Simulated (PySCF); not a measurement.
Species: isoxazole, C3H3NO.
Structure used (PBE0-D3(BJ)/def2-SVP), in Å, numbered top down from 1:
```
atom  x, y, z in Å
C1     0.7500   -0.2081    0.1030
C2    -0.4482   -0.9240    0.3726
N3    -1.5099   -0.2278    0.0610
O4    -1.0484    0.9587   -0.4197
C5     0.2840    0.9699   -0.3952
H6     1.7797   -0.5190    0.2542
H7    -0.5706   -1.9258    0.7843
H8     0.7636    1.8760   -0.7601
```

Computed, not measured: core-valence-separated Tamm–Dancoff BHandHLYP/aug-pcX-1 (pcseg-1 on H) in PySCF, non-relativistic, gas phase, PBE0-D3(BJ)/def2-SVP geometry. Absolute energies from this functional tend to lie a few eV below measured edges; no shift was applied.

The lowest roots of each edge with f over 0.003 (five at most, numbered afresh; weaker and dark ones are left out), with transition dipoles (au) in the frame of the coordinates:

| root | edge | E (eV) | f | μx | μy | μz |
| --- | --- | --- | --- | --- | --- | --- |
| 1 | C | 283.67 | 0.0460 | -0.0016 | 0.0311 | 0.0752 |
| 2 | C | 283.75 | 0.0654 | -0.0020 | 0.0371 | 0.0896 |
| 3 | C | 284.13 | 0.0698 | 0.0020 | -0.0383 | -0.0924 |
| 4 | C | 285.79 | 0.0125 | 0.0009 | -0.0162 | -0.0390 |
| 5 | C | 286.05 | 0.0161 | 0.0449 | -0.0150 | 0.0072 |
| 6 | N | 397.89 | 0.0591 | -0.0016 | 0.0298 | 0.0719 |
| 7 | N | 400.85 | 0.0730 | -0.0258 | -0.0763 | 0.0310 |
| 8 | O | 532.78 | 0.0327 | 0.0010 | -0.0191 | -0.0462 |
| 9 | O | 535.48 | 0.0516 | 0.0242 | 0.0536 | -0.0217 |
| 10 | O | 536.99 | 0.0168 | 0.0346 | 0.0085 | -0.0027 |

Q: What is the unit vector of the normal of the molecular plane, and which share of each root's |μ|² lies along it?

A: (0.02, -0.38, -0.92), up to sign.

```json
{"root": "1", "core hole on": "C2", "share along it": "1.00", "final orbital under reflection in the plane": "odd"}
{"root": "2", "core hole on": "C1", "share along it": "1.00", "final orbital under reflection in the plane": "odd"}
{"root": "3", "core hole on": "C5", "share along it": "1.00", "final orbital under reflection in the plane": "odd"}
{"root": "4", "core hole on": "C1", "share along it": "1.00", "final orbital under reflection in the plane": "odd"}
{"root": "5", "core hole on": "C1", "share along it": "0.00", "final orbital under reflection in the plane": "even"}
{"root": "6", "core hole on": "N3", "share along it": "1.00", "final orbital under reflection in the plane": "odd"}
{"root": "7", "core hole on": "N3", "share along it": "0.00", "final orbital under reflection in the plane": "even"}
{"root": "8", "core hole on": "O4", "share along it": "1.00", "final orbital under reflection in the plane": "odd"}
{"root": "9", "core hole on": "O4", "share along it": "0.00", "final orbital under reflection in the plane": "even"}
{"root": "10", "core hole on": "O4", "share along it": "0.00", "final orbital under reflection in the plane": "even"}
```

The 1s orbitals of atoms in the plane are even under the reflection, so light polarised along the normal reaches odd orbitals alone (the out-of-plane π set) and light polarised in the plane even ones.

Q: For fixed molecules, how does the intensity of root 1 change when the electric field is turned 70° away from the normal of the molecular plane?

A: Intensity goes as (E·μ)², and μ lies along that direction, so it falls to cos²70° = 0.12 of its maximum; it vanishes at 90°.

Q: Molecules are fixed in this frame and the field points along (1, 0, −1)/√2. What effective strengths 3 f cos²θ do the roots have (θ between field and μ)?

A: root 1 (C2): 0.062, root 2 (C1): 0.087, root 3 (C5): 0.093, root 4 (C1): 0.017, root 5 (C1): 0.015, root 6 (N3): 0.079, root 7 (N3): 0.047, root 8 (O4): 0.044, root 9 (O4): 0.041, root 10 (O4): 0.028. Averaged over all orientations cos²θ is 1/3, which gives f back.

Rough CPU time on one thread of a shared machine: about 17 s.

Timing: the PySCF run behind this (8 atoms in its input) took 17 s of wall time on one thread (processor not recorded).
